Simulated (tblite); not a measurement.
Record of a relaxation.

Compound: C₄H₅S (doublet state).
Numbering: `[CH3:1]/[CH:2]=[C:3]\[CH:4]=[S:5]` (hydrogens: H6, H7, H8 on C1; H9 on C2; H10 on C4)
Bond orders are those of one Lewis drawing.

Computed with GFN2-xTB (tblite), gas phase: L-BFGS steps from a force-field or distance-geometry start until the largest atomic force falls under 0.01 eV/Å. 14 of its 86 geometries are shown.

Step 0: E = -386.4826 eV, largest atomic force 2.627 eV/Å
```
atom  x, y, z in Å  |  force x, y, z in eV/Å
C1     -1.185   -0.359   -0.086   -2.578   0.501   0.075
C2     -0.424    0.912   -0.196   -0.218   0.446  -0.067
C3      0.880    1.007   -0.059    1.363  -1.588   0.342
C4      1.814   -0.055    0.188   -0.142   1.192  -0.098
S5      1.378   -1.628    0.385    0.358   0.170   0.051
H6     -1.252   -0.696    0.979    0.501  -0.001  -0.915
H7     -2.259   -0.097   -0.356    0.971  -0.522   0.144
H8     -0.840   -1.146   -0.769    0.069   0.279   0.499
H9     -0.970    1.835   -0.381   -0.105  -0.251   0.021
H10     2.866    0.231    0.271   -0.219  -0.226  -0.052
```

Step 7: E = -386.7344 eV, largest atomic force 0.189 eV/Å
```
atom  x, y, z in Å  |  force x, y, z in eV/Å
C1     -1.282   -0.314   -0.096   -0.002  -0.072  -0.008
C2     -0.437    0.915   -0.192    0.059  -0.020   0.011
C3      0.883    0.927   -0.045   -0.018  -0.120   0.044
C4      1.850   -0.038    0.198    0.034   0.004  -0.007
S5      1.441   -1.630    0.403    0.166   0.057   0.069
H6     -1.214   -0.704    0.922   -0.147   0.061  -0.004
H7     -2.316   -0.122   -0.374    0.067  -0.030   0.070
H8     -0.848   -1.099   -0.718   -0.100   0.024  -0.126
H9     -0.969    1.838   -0.384    0.069   0.069   0.006
H10     2.902    0.231    0.263   -0.128   0.026  -0.055
```

Step 13: E = -386.7706 eV, largest atomic force 0.368 eV/Å
```
atom  x, y, z in Å  |  force x, y, z in eV/Å
C1     -1.325   -0.305   -0.128   -0.215  -0.161  -0.036
C2     -0.448    0.901   -0.181    0.128   0.048   0.020
C3      0.859    0.841   -0.014    0.151  -0.015  -0.007
C4      1.888   -0.049    0.201    0.081   0.032  -0.039
S5      1.611   -1.652    0.511   -0.142   0.041   0.289
H6     -1.291   -0.686    0.893    0.125  -0.129   0.010
H7     -2.367   -0.129   -0.363   -0.069   0.300  -0.201
H8     -0.934   -1.074   -0.783    0.079  -0.227  -0.047
H9     -0.900    1.866   -0.355   -0.190   0.068   0.227
H10     2.916    0.291    0.196    0.053   0.043  -0.216
```

Step 20: E = -387.2670 eV, largest atomic force 0.906 eV/Å
```
atom  x, y, z in Å  |  force x, y, z in eV/Å
C1     -1.496   -0.297   -0.302   -0.170   0.581   0.300
C2     -0.408    0.756   -0.115   -0.019  -0.144   0.267
C3      0.843    0.433    0.059   -0.346   0.240  -0.187
C4      2.074   -0.046    0.211   -0.504   0.330  -0.026
S5      2.149   -1.439    1.197    0.296   0.472  -0.103
H6     -1.544   -0.785    0.682   -0.365   0.103  -0.211
H7     -2.446    0.221   -0.522    0.429  -0.510   0.032
H8     -1.303   -1.109   -1.009    0.186   0.555  -0.083
H9     -0.727    1.799    0.098    0.104  -0.900  -0.030
H10     2.866    0.471   -0.320    0.388  -0.726   0.042
```

Step 26: E = -387.6652 eV, largest atomic force 0.915 eV/Å
```
atom  x, y, z in Å  |  force x, y, z in eV/Å
C1     -1.559   -0.277   -0.334   -0.094   0.149   0.138
C2     -0.418    0.635    0.015    0.323  -0.053   0.098
C3      0.854    0.370   -0.027   -0.411   0.222  -0.007
C4      2.112    0.041    0.165   -0.308  -0.824   0.250
S5      2.381   -1.077    1.492    0.197   0.513  -0.353
H6     -1.796   -0.849    0.581   -0.097   0.181  -0.482
H7     -2.417    0.329   -0.641    0.080  -0.249   0.170
H8     -1.316   -0.959   -1.138    0.123  -0.168   0.000
H9     -0.749    1.590    0.399    0.137   0.151   0.096
H10     2.916    0.200   -0.534    0.049   0.077   0.091
```

Step 33: E = -387.7726 eV, largest atomic force 0.186 eV/Å
```
atom  x, y, z in Å  |  force x, y, z in eV/Å
C1     -1.580   -0.256   -0.364    0.127   0.007   0.028
C2     -0.431    0.612    0.071   -0.009  -0.014   0.052
C3      0.831    0.334   -0.017    0.035  -0.179   0.037
C4      2.079   -0.059    0.124    0.018   0.063   0.164
S5      2.544   -0.886    1.573    0.033   0.023  -0.124
H6     -1.899   -0.867    0.481   -0.016   0.048   0.026
H7     -2.417    0.362   -0.674   -0.002  -0.027  -0.075
H8     -1.293   -0.931   -1.166    0.025   0.064  -0.023
H9     -0.708    1.559    0.522   -0.040   0.035  -0.041
H10     2.884    0.137   -0.573   -0.171  -0.019  -0.045
```

Step 39: E = -387.7936 eV, largest atomic force 0.150 eV/Å
```
atom  x, y, z in Å  |  force x, y, z in eV/Å
C1     -1.583   -0.246   -0.374   -0.124   0.010   0.011
C2     -0.439    0.600    0.093    0.110  -0.001   0.015
C3      0.807    0.259    0.040   -0.031   0.121   0.083
C4      2.073   -0.068    0.159    0.032  -0.016  -0.021
S5      2.654   -0.862    1.575    0.067  -0.017  -0.037
H6     -1.931   -0.854    0.462   -0.028  -0.033  -0.026
H7     -2.411    0.371   -0.709   -0.007   0.056  -0.026
H8     -1.281   -0.904   -1.183    0.041  -0.053   0.024
H9     -0.684    1.566    0.524   -0.075  -0.025  -0.040
H10     2.803    0.144   -0.610    0.015  -0.042   0.017
```

Step 46: E = -387.8042 eV, largest atomic force 0.057 eV/Å
```
atom  x, y, z in Å  |  force x, y, z in eV/Å
C1     -1.586   -0.243   -0.378   -0.019  -0.002  -0.003
C2     -0.445    0.601    0.114   -0.018   0.005   0.022
C3      0.803    0.262    0.114   -0.022   0.024  -0.044
C4      2.070   -0.080    0.177    0.007  -0.003   0.002
S5      2.753   -0.862    1.550    0.013  -0.029   0.020
H6     -1.974   -0.853    0.440    0.016   0.035   0.000
H7     -2.393    0.391   -0.739    0.045  -0.027  -0.023
H8     -1.263   -0.909   -1.174    0.004  -0.011   0.013
H9     -0.717    1.575    0.504   -0.008   0.000   0.026
H10     2.761    0.121   -0.631   -0.018   0.006  -0.013
```

Step 52: E = -387.8064 eV, largest atomic force 0.080 eV/Å
```
atom  x, y, z in Å  |  force x, y, z in eV/Å
C1     -1.579   -0.245   -0.378    0.046  -0.005  -0.008
C2     -0.451    0.608    0.128   -0.020   0.025  -0.043
C3      0.799    0.280    0.114    0.035  -0.025   0.067
C4      2.061   -0.082    0.176   -0.007   0.028  -0.034
S5      2.759   -0.870    1.537   -0.031  -0.025   0.020
H6     -1.976   -0.838    0.445   -0.063   0.014   0.008
H7     -2.370    0.388   -0.771   -0.039  -0.028  -0.013
H8     -1.240   -0.925   -1.155    0.023  -0.006   0.022
H9     -0.741    1.577    0.520    0.026   0.000   0.030
H10     2.746    0.113   -0.638    0.030   0.023  -0.048
```

Step 59: E = -387.8139 eV, largest atomic force 0.095 eV/Å
```
atom  x, y, z in Å  |  force x, y, z in eV/Å
C1     -1.550   -0.248   -0.374   -0.030  -0.010  -0.011
C2     -0.459    0.644    0.143    0.004  -0.052   0.079
C3      0.796    0.332    0.136   -0.003  -0.022  -0.028
C4      2.046   -0.075    0.154   -0.020   0.019  -0.016
S5      2.723   -0.935    1.485   -0.005   0.009  -0.035
H6     -2.012   -0.768    0.466   -0.020  -0.001  -0.013
H7     -2.318    0.338   -0.873    0.023   0.020  -0.014
H8     -1.154   -0.987   -1.066    0.002  -0.009   0.035
H9     -0.785    1.582    0.577    0.033   0.024  -0.034
H10     2.721    0.121   -0.669    0.016   0.022   0.037
```

Step 65: E = -387.8185 eV, largest atomic force 0.062 eV/Å
```
atom  x, y, z in Å  |  force x, y, z in eV/Å
C1     -1.537   -0.255   -0.365   -0.024   0.025   0.025
C2     -0.470    0.648    0.186    0.041   0.000  -0.043
C3      0.789    0.354    0.149   -0.006  -0.003  -0.029
C4      2.034   -0.063    0.136    0.022  -0.029   0.020
S5      2.710   -0.973    1.434    0.023   0.019  -0.029
H6     -2.080   -0.721    0.456   -0.028   0.011   0.040
H7     -2.244    0.317   -0.960   -0.008   0.026  -0.032
H8     -1.098   -1.038   -0.976    0.000  -0.015  -0.002
H9     -0.798    1.591    0.609   -0.020  -0.059   0.003
H10     2.702    0.146   -0.691    0.001   0.023   0.046
```

Step 72: E = -387.8252 eV, largest atomic force 0.107 eV/Å
```
atom  x, y, z in Å  |  force x, y, z in eV/Å
C1     -1.556   -0.252   -0.365   -0.010  -0.029  -0.007
C2     -0.467    0.621    0.183   -0.033  -0.019   0.057
C3      0.789    0.317    0.140   -0.030   0.028   0.073
C4      2.047   -0.060    0.138    0.031   0.033   0.004
S5      2.762   -0.990    1.401   -0.032   0.034  -0.034
H6     -2.161   -0.650    0.454    0.056   0.066  -0.063
H7     -2.204    0.328   -1.020    0.010  -0.041   0.000
H8     -1.121   -1.081   -0.916   -0.087  -0.025  -0.019
H9     -0.791    1.554    0.631    0.044  -0.016   0.012
H10     2.712    0.219   -0.669    0.051  -0.031  -0.023
```

Step 78: E = -387.8310 eV, largest atomic force 0.050 eV/Å
```
atom  x, y, z in Å  |  force x, y, z in eV/Å
C1     -1.566   -0.255   -0.371   -0.009  -0.004   0.014
C2     -0.467    0.582    0.212   -0.004   0.001  -0.008
C3      0.792    0.300    0.143    0.043   0.001   0.012
C4      2.062   -0.038    0.128   -0.012  -0.009   0.000
S5      2.795   -0.974    1.375   -0.006   0.009  -0.012
H6     -2.253   -0.558    0.418    0.021  -0.013   0.000
H7     -2.129    0.331   -1.097    0.013  -0.022  -0.028
H8     -1.161   -1.142   -0.853   -0.038   0.032   0.005
H9     -0.786    1.498    0.698    0.008   0.001   0.005
H10     2.724    0.262   -0.675   -0.016   0.004   0.012
```

Step 85: E = -387.8313 eV, largest atomic force 0.007 eV/Å
```
atom  x, y, z in Å  |  force x, y, z in eV/Å
C1     -1.567   -0.254   -0.371   -0.007   0.001   0.002
C2     -0.468    0.581    0.213    0.002   0.002   0.000
C3      0.792    0.298    0.148   -0.001  -0.001   0.000
C4      2.063   -0.037    0.129    0.000   0.000  -0.001
S5      2.801   -0.980    1.366    0.000   0.000   0.001
H6     -2.261   -0.545    0.416    0.002   0.001  -0.001
H7     -2.119    0.324   -1.111    0.004  -0.002   0.001
H8     -1.167   -1.149   -0.841    0.001   0.000  -0.002
H9     -0.785    1.495    0.703    0.000  -0.001  -0.001
H10     2.720    0.271   -0.674   -0.001   0.000  -0.001
```

Question: Summarise the path.

Answer: The energy falls by 31.10 kcal/mol from step 0 to step 85; nine tenths of that is first reached at step 27. It rises by more than 0.2 meV at step 74. The largest force goes from 2.627 to 0.007 eV/Å. Among the bonds C3–C4 changes most, from 1.436 to 1.314 Å; the atoms move by 0.943 Å rms after alignment.

Question: Follow the three bonds and two angles with the largest change from start to end.

Answer: 
```json
{"step": "0", "E above end (kcal/mol)": "31.10", "largest force (eV/Å)": "2.627", "C3–C4 (Å)": "1.436", "C4=S5 (Å)": "1.644", "C1–H7 (Å)": "1.138", "C2–C3–C4 (°)": "127.6", "C3–C4–H10 (°)": "116.4"}
{"step": "4", "E above end (kcal/mol)": "25.71", "largest force (eV/Å)": "0.350", "C3–C4 (Å)": "1.381", "C4=S5 (Å)": "1.648", "C1–H7 (Å)": "1.079", "C2–C3–C4 (°)": "133.8", "C3–C4–H10 (°)": "120.8"}
{"step": "7", "E above end (kcal/mol)": "25.30", "largest force (eV/Å)": "0.189", "C3–C4 (Å)": "1.388", "C4=S5 (Å)": "1.656", "C1–H7 (Å)": "1.088", "C2–C3–C4 (°)": "134.9", "C3–C4–H10 (°)": "120.8"}
{"step": "11", "E above end (kcal/mol)": "24.82", "largest force (eV/Å)": "0.206", "C3–C4 (Å)": "1.384", "C4=S5 (Å)": "1.653", "C1–H7 (Å)": "1.086", "C2–C3–C4 (°)": "138.4", "C3–C4–H10 (°)": "120.6"}
{"step": "15", "E above end (kcal/mol)": "23.38", "largest force (eV/Å)": "0.945", "C3–C4 (Å)": "1.360", "C4=S5 (Å)": "1.694", "C1–H7 (Å)": "1.075", "C2–C3–C4 (°)": "154.5", "C3–C4–H10 (°)": "119.9"}
{"step": "18", "E above end (kcal/mol)": "15.32", "largest force (eV/Å)": "0.889", "C3–C4 (Å)": "1.326", "C4=S5 (Å)": "1.714", "C1–H7 (Å)": "1.088", "C2–C3–C4 (°)": "172.2", "C3–C4–H10 (°)": "117.4"}
{"step": "22", "E above end (kcal/mol)": "10.25", "largest force (eV/Å)": "0.583", "C3–C4 (Å)": "1.329", "C4=S5 (Å)": "1.706", "C1–H7 (Å)": "1.074", "C2–C3–C4 (°)": "171.7", "C3–C4–H10 (°)": "120.7"}
{"step": "26", "E above end (kcal/mol)": "3.83", "largest force (eV/Å)": "0.915", "C3–C4 (Å)": "1.314", "C4=S5 (Å)": "1.756", "C1–H7 (Å)": "1.094", "C2–C3–C4 (°)": "169.4", "C3–C4–H10 (°)": "125.7"}
{"step": "30", "E above end (kcal/mol)": "1.98", "largest force (eV/Å)": "0.248", "C3–C4 (Å)": "1.318", "C4=S5 (Å)": "1.721", "C1–H7 (Å)": "1.087", "C2–C3–C4 (°)": "166.7", "C3–C4–H10 (°)": "124.5"}
{"step": "33", "E above end (kcal/mol)": "1.35", "largest force (eV/Å)": "0.186", "C3–C4 (Å)": "1.316", "C4=S5 (Å)": "1.732", "C1–H7 (Å)": "1.086", "C2–C3–C4 (°)": "168.7", "C3–C4–H10 (°)": "125.6"}
{"step": "37", "E above end (kcal/mol)": "0.96", "largest force (eV/Å)": "0.176", "C3–C4 (Å)": "1.314", "C4=S5 (Å)": "1.723", "C1–H7 (Å)": "1.087", "C2–C3–C4 (°)": "171.4", "C3–C4–H10 (°)": "123.9"}
{"step": "41", "E above end (kcal/mol)": "0.77", "largest force (eV/Å)": "0.125", "C3–C4 (Å)": "1.313", "C4=S5 (Å)": "1.722", "C1–H7 (Å)": "1.086", "C2–C3–C4 (°)": "173.9", "C3–C4–H10 (°)": "121.4"}
{"step": "44", "E above end (kcal/mol)": "0.66", "largest force (eV/Å)": "0.099", "C3–C4 (Å)": "1.314", "C4=S5 (Å)": "1.720", "C1–H7 (Å)": "1.088", "C2–C3–C4 (°)": "176.3", "C3–C4–H10 (°)": "121.8"}
{"step": "48", "E above end (kcal/mol)": "0.61", "largest force (eV/Å)": "0.042", "C3–C4 (Å)": "1.314", "C4=S5 (Å)": "1.722", "C1–H7 (Å)": "1.087", "C2–C3–C4 (°)": "176.9", "C3–C4–H10 (°)": "122.0"}
{"step": "52", "E above end (kcal/mol)": "0.57", "largest force (eV/Å)": "0.080", "C3–C4 (Å)": "1.314", "C4=S5 (Å)": "1.720", "C1–H7 (Å)": "1.086", "C2–C3–C4 (°)": "176.4", "C3–C4–H10 (°)": "121.5"}
{"step": "55", "E above end (kcal/mol)": "0.49", "largest force (eV/Å)": "0.104", "C3–C4 (Å)": "1.314", "C4=S5 (Å)": "1.724", "C1–H7 (Å)": "1.090", "C2–C3–C4 (°)": "176.6", "C3–C4–H10 (°)": "121.6"}
{"step": "59", "E above end (kcal/mol)": "0.40", "largest force (eV/Å)": "0.095", "C3–C4 (Å)": "1.315", "C4=S5 (Å)": "1.723", "C1–H7 (Å)": "1.088", "C2–C3–C4 (°)": "175.7", "C3–C4–H10 (°)": "121.7"}
{"step": "63", "E above end (kcal/mol)": "0.33", "largest force (eV/Å)": "0.060", "C3–C4 (Å)": "1.314", "C4=S5 (Å)": "1.721", "C1–H7 (Å)": "1.088", "C2–C3–C4 (°)": "174.7", "C3–C4–H10 (°)": "121.7"}
{"step": "67", "E above end (kcal/mol)": "0.27", "largest force (eV/Å)": "0.058", "C3–C4 (Å)": "1.315", "C4=S5 (Å)": "1.723", "C1–H7 (Å)": "1.088", "C2–C3–C4 (°)": "174.5", "C3–C4–H10 (°)": "122.0"}
{"step": "70", "E above end (kcal/mol)": "0.21", "largest force (eV/Å)": "0.134", "C3–C4 (Å)": "1.314", "C4=S5 (Å)": "1.722", "C1–H7 (Å)": "1.090", "C2–C3–C4 (°)": "175.5", "C3–C4–H10 (°)": "121.4"}
{"step": "74", "E above end (kcal/mol)": "0.18", "largest force (eV/Å)": "0.351", "C3–C4 (Å)": "1.314", "C4=S5 (Å)": "1.725", "C1–H7 (Å)": "1.098", "C2–C3–C4 (°)": "176.6", "C3–C4–H10 (°)": "121.5"}
{"step": "78", "E above end (kcal/mol)": "0.01", "largest force (eV/Å)": "0.050", "C3–C4 (Å)": "1.314", "C4=S5 (Å)": "1.722", "C1–H7 (Å)": "1.089", "C2–C3–C4 (°)": "176.7", "C3–C4–H10 (°)": "121.8"}
{"step": "81", "E above end (kcal/mol)": "0.00", "largest force (eV/Å)": "0.014", "C3–C4 (Å)": "1.314", "C4=S5 (Å)": "1.722", "C1–H7 (Å)": "1.089", "C2–C3–C4 (°)": "177.1", "C3–C4–H10 (°)": "121.7"}
{"step": "85", "E above end (kcal/mol)": "0.00", "largest force (eV/Å)": "0.007", "C3–C4 (Å)": "1.314", "C4=S5 (Å)": "1.722", "C1–H7 (Å)": "1.089", "C2–C3–C4 (°)": "177.0", "C3–C4–H10 (°)": "121.7"}
```

The cost below is that of the whole relaxation. The run took 0.37 s on one thread of an Arm Neoverse V1, on a shared host.
